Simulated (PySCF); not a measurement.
Gas-phase reaction: (CH₃)₂SiH₂ + vinylsilane + 4 CHF ⇌ 2 SiHF₂ + 2 C₄H₈ (1-butene)

Computed with PySCF and rigid-rotor harmonic-oscillator thermochemistry at 1 bar. † marks an energy on the PBE0/def2-TZVP geometry and frequencies; other levels use their own. MP2 freezes the core. 6-31G* has spherical d functions here. Open shells (unrestricted): SiHF₂ (multiplicity 2); the rest are closed-shell singlets. B3LYP is the form with VWN-RPA correlation. CHF, SiHF₂: computed as isolated molecules; such fragments, hydroxides, amides, oligomers or adducts are transient or little studied in the gas. MP2 isn't extrapolated to the basis-set limit.

| level | ΔH°(298 K), kJ |
|---|---|
| B3LYP/6-31G* | (withheld) |
| B3LYP/def2-TZVP† | -1728 |
| BLYP/def2-TZVP† | (withheld) |
| HF/def2-TZVP† | (withheld) |
| M06-2X/def2-TZVP† | -1789 |
| MP2/def2-SVP† | -1805 |
| MP2/def2-TZVPP† | -1865 |
| PBE0/def2-QZVP† | (withheld) |
| PBE0/def2-TZVP | -1802 |
| LDA/def2-TZVP† | -1923 |
| ωB97X-V/def2-TZVP† | -1723 |

Question: Fill in the missing entries.

Answer: 
- B3LYP/6-31G*, ΔH°(298 K), kJ: -1710
- BLYP/def2-TZVP†, ΔH°(298 K), kJ: -1677
- HF/def2-TZVP†, ΔH°(298 K), kJ: -1676
- PBE0/def2-QZVP†, ΔH°(298 K), kJ: -1814
